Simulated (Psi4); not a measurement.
**wB97M-V/6-31G(d) (spherical functions) run of C3H7F (1-fluoropropane)**

What is the vertical singlet–triplet gap of C3H7F (1-fluoropropane) at wB97M-V/6-31G* (spherical functions)? 

Program for the calculation: Psi4 1.11.

**1. Starting point**

C3H7F has 11 atoms, charge 0, and is taken as a singlet. As SMILES, `CCCF`. The coordinates come from a PBE0-D4/def2-TZVP relaxation. This is one conformer, not always the lowest.

Bond lengths: C1–C2 1.519 Å, C2–C3 1.507 Å, C3–F4 1.387 Å, C1–H5 1.091 Å, C1–H6 1.092 Å, C1–H7 1.094 Å, C2–H8 1.095 Å, C2–H9 1.096 Å, C3–H10 1.096 Å, C3–H11 1.094 Å. Some angles: C1–C2–C3 113.2°, C2–C3–F4 110.4°, C1–C2–H8 110.4°, C1–C2–H9 110.4°, C3–C2–H8 108.6°, C3–C2–H9 107.4°, C2–C1–H5 110.9°, C2–C1–H6 111.2°, C2–C1–H7 111.1°, C2–C3–H10 111.3°.

**2. A single-point energy at wB97M-V/6-31G(d) (spherical functions)**

The input, c3h7f.py:

```python
import psi4

psi4.set_memory('1600 MB')
psi4.set_num_threads(1)
psi4.set_output_file('c3h7f.out', False)

mol = psi4.geometry("""
0 1
C     -0.289630     1.245420    -0.153930
C      0.471690    -0.044890    -0.403110
C      0.008430    -1.183980     0.468130
F     -1.317730    -1.489300     0.199580
H     -1.357130     1.107780    -0.334920
H      0.062640     2.044560    -0.809030
H     -0.166470     1.581680     0.879430
H      0.378320    -0.346810    -1.451230
H      1.541500     0.099250    -0.213770
H      0.073180    -0.923890     1.530510
H      0.595200    -2.089830     0.288350
symmetry c1
no_reorient
no_com
""")

psi4.set_options(dict(puream=True, e_convergence=1e-09, d_convergence=1e-08, scf_type='pk', dft_radial_points=99, dft_spherical_points=590))

result, w = psi4.energy("wb97m-v/6-31G*", return_wfn=True)
print(f'total energy {result:.8f} hartree = {result * 27.211386:.5f} eV')
```

Run with:

```console
$ python c3h7f.py
```

c3h7f.out:

```text
Psi4 1.11 release

   => Loading Basis Set <=

    Name: 6-31G*
    Role: ORBITAL
    Keyword: BASIS

         ---------------------------------------------------------
                                   SCF
                              RKS Reference
                        1 Threads,   1525 MiB Core
         ---------------------------------------------------------

  ==> Geometry <==

    Molecular point group: c1
    Full point group: C1

    Geometry (in Angstrom), charge = 0, multiplicity = 1:

       Center              X                  Y                   Z               Mass
    ------------   -----------------  -----------------  -----------------  -----------------
         C           -0.289630000000     1.245420000000    -0.153930000000    12.000000000000
         C            0.471690000000    -0.044890000000    -0.403110000000    12.000000000000
         C            0.008430000000    -1.183980000000     0.468130000000    12.000000000000
         F           -1.317730000000    -1.489300000000     0.199580000000    18.998403162730
         H           -1.357130000000     1.107780000000    -0.334920000000     1.007825032230
         H            0.062640000000     2.044560000000    -0.809030000000     1.007825032230
         H           -0.166470000000     1.581680000000     0.879430000000     1.007825032230
         H            0.378320000000    -0.346810000000    -1.451230000000     1.007825032230
         H            1.541500000000     0.099250000000    -0.213770000000     1.007825032230
         H            0.073180000000    -0.923890000000     1.530510000000     1.007825032230
         H            0.595200000000    -2.089830000000     0.288350000000     1.007825032230

  Running in c1 symmetry.

  Rotational constants: A =      0.46789  B =      0.14460  C =      0.12414 [cm^-1]
  Rotational constants: A =  14027.12537  B =   4334.91595  C =   3721.62713 [MHz]
  Nuclear repulsion =  130.744369235261189

  Charge       = 0
  Multiplicity = 1
  Electrons    = 34
  Nalpha       = 17
  Nbeta        = 17

  ==> Algorithm <==

  SCF Algorithm Type is PK.
  DIIS enabled.
  MOM disabled.
  Fractional occupation disabled.
  Guess Type is SAD.
  Energy threshold   = 1.00e-09
  Density threshold  = 1.00e-08
  Integral threshold = 1.00e-12

  ==> Primary Basis <==

  Basis Set: 6-31G*
    Blend: 6-31G*
    Number of shells: 38
    Number of basis functions: 70
    Number of Cartesian functions: 74
    Spherical Harmonics?: true
    Max angular momentum: 2

  ==> DFT Potential <==

   => LibXC <=

    Version 7.1.2

   => Composite Functional: WB97M-V <=

    wB97M-V Hyb-GGA Exchange-Correlation Functional

    Deriv               =              1
    GGA                 =           TRUE
    Meta                =           TRUE

    Exchange Hybrid     =           TRUE
    MP2 Hybrid          =          FALSE

   => Exchange-Correlation Functionals <=

    1.0000   wB97M-V exchange-correlation functional

   => Exact (HF) Exchange <=

    0.8500            HF,LR [omega = 0.3000]
    0.1500               HF

   => LibXC Density Thresholds  <==

    XC_HYB_MGGA_XC_WB97M_V:  1.00E-13

   => VV10 Non-Local Parameters <=

    VV10 B              =     6.0000E+00
    VV10 C              =     1.0000E-02

   => Molecular Quadrature <=

    Radial Scheme          =       TREUTLER
    Pruning Scheme         =           NONE
    Nuclear Scheme         =       TREUTLER

    Blocking Scheme        =         OCTREE
    BS radius alpha        =              1
    Pruning alpha          =              1
    Radial Points          =             99
    Spherical Points       =            590
    Total Points           =         601910
    Total Blocks           =           4281
    Max Points             =            256
    Max Functions          =             70
    Weights Tolerance      =       1.00E-15

  ==> Integral Setup <==

  Using in-core PK algorithm.
   Calculation information:
      Number of atoms:                  11
      Number of AO shells:              38
      Number of primitives:             88
      Number of atomic orbitals:        74
      Number of basis functions:        70

      Integral cutoff                 1.00e-12
      Number of threads:                 1

  Performing in-core PK
  Using 9266565 doubles for integral storage.
  We computed 266384 shell quartets total.
  Whereas there are 274911 unique shell quartets.

  Computing range-separated integrals for PK
  We computed 266384 wK shell quartets total.
  Whereas there are 274911 wK unique shell quartets.

  ==> DiskJK: Disk-Based J/K Matrices <==

    J tasked:                  Yes
    K tasked:                  Yes
    wK tasked:                 Yes
    Omega:               3.000E-01
    Memory [MiB]:              183
    Schwarz Cutoff:          1E-12

  Cached 33.3% of DFT collocation blocks in 0.882 [GiB].

  Minimum eigenvalue in the overlap matrix is 6.2148546767E-03.
  Reciprocal condition number of the overlap matrix is 1.1939201186E-03.
    Using symmetric orthogonalization.

  ==> Pre-Iterations <==

  SCF Guess: Superposition of Atomic Densities via on-the-fly atomic UHF (no occupation information).

   -------------------------
    Irrep   Nso     Nmo
   -------------------------
     A         70      70
   -------------------------
    Total      70      70
   -------------------------

  ==> Iterations <==

                        Total Energy        Delta E     RMS |[F,P]|

   @RKS iter SAD:  -217.57538861366172   -2.17575e+02   0.00000e+00
   @RKS iter   1:  -218.13802781586688   -5.62639e-01   6.89266e-03 ADIIS/DIIS
   @RKS iter   2:  -218.20467434846859   -6.66465e-02   4.98723e-03 ADIIS/DIIS
   @RKS iter   3:  -218.25993071396536   -5.52564e-02   4.22137e-04 ADIIS/DIIS
   @RKS iter   4:  -218.26032998997721   -3.99276e-04   2.30867e-04 ADIIS/DIIS
   @RKS iter   5:  -218.26043199930589   -1.02009e-04   6.63045e-05 DIIS
   @RKS iter   6:  -218.26044151135940   -9.51205e-06   9.01982e-06 DIIS
   @RKS iter   7:  -218.26044173950285   -2.28143e-07   3.21719e-06 DIIS
   @RKS iter   8:  -218.26044176881018   -2.93073e-08   3.93428e-07 DIIS
   @RKS iter   9:  -218.26044176947806   -6.67882e-10   7.64634e-08 DIIS
   @RKS iter  10:  -218.26044176950944   -3.13776e-11   2.55208e-08 DIIS
   @RKS iter  11:  -218.26044176951146   -2.01794e-12   8.14928e-09 DIIS
  Energy and wave function converged.

  ==> Post-Iterations <==

   Electrons on quadrature grid:
      Ntotal   =   33.9999999426 ; deviation = -5.740e-08

    Orbital Energies [Eh]
    ---------------------

    Doubly Occupied:

       1A    -24.876470     2A    -10.413850     3A    -10.348741
       4A    -10.335858     5A     -1.300588     6A     -0.908497
       7A     -0.800816     8A     -0.705593     9A     -0.598159
      10A     -0.592881    11A     -0.555913    12A     -0.527048
      13A     -0.485984    14A     -0.467453    15A     -0.440803
      16A     -0.417452    17A     -0.415491

    Virtual:

      18A      0.180356    19A      0.222680    20A      0.227464
      21A      0.229453    22A      0.248353    23A      0.260353
      24A      0.277001    25A      0.298584    26A      0.319595
      27A      0.357100    28A      0.603684    29A      0.614300
      30A      0.637274    31A      0.655993    32A      0.684322
      33A      0.750307    34A      0.797878    35A      0.824983
      36A      0.908840    37A      0.938029    38A      0.952412
      39A      0.977111    40A      0.995781    41A      1.021964
      42A      1.028088    43A      1.055329    44A      1.097231
      45A      1.326898    46A      1.421540    47A      1.429966
      48A      1.453545    49A      1.549700    50A      1.572179
      51A      1.616474    52A      1.761988    53A      1.852105
      54A      1.943150    55A      1.959209    56A      2.024161
      57A      2.049308    58A      2.089016    59A      2.132555
      60A      2.174929    61A      2.228055    62A      2.321861
      63A      2.345848    64A      2.415499    65A      2.475365
      66A      2.529739    67A      2.589240    68A      2.740829
      69A      2.778839    70A      3.133337

    Final Occupation by Irrep:
              A
    DOCC [    17 ]
    NA   [    17 ]
    NB   [    17 ]

  @RKS Final Energy:  -218.26044176951146

   => Energetics <=

    Nuclear Repulsion Energy =            130.7443692352611890
    One-Electron Energy =                -556.7786983591760190
    Two-Electron Energy =                 228.3101048437494853
    DFT Exchange-Correlation Energy =     -20.6711603373717949
    Empirical Dispersion Energy =           0.0000000000000000
    VV10 Nonlocal Energy =                  0.1349428480256880
    Total Energy =                       -218.2604417695114591

Computation Completed

Properties will be evaluated at   0.000000,   0.000000,   0.000000 [a0]

Properties computed using the SCF density matrix

 Multipole Moments:

 ------------------------------------------------------------------------------------
     Multipole            Electronic (a.u.)      Nuclear  (a.u.)        Total (a.u.)
 ------------------------------------------------------------------------------------

 L = 1.  Multiply by 2.5417464519 to convert [e a0] to [Debye]
 Dipole X            :         18.7352428          -18.1213208            0.6139220
 Dipole Y            :         22.5679978          -22.3585970            0.2094008
 Dipole Z            :         -2.1212036            2.1771535            0.0559499
 Magnitude           :                                                    0.6510601

 ------------------------------------------------------------------------------------

	total time  =        128 seconds =       2.13 minutes
```

Standard output:

```text
total energy -218.26044177 hartree = -5939.16913 eV
```

Wall time 2.1 min (1 thread of AMD EPYC 9R45 (Zen 5), shared host); peak memory 1.2 GiB.

(Continued in part 2 of 2.)
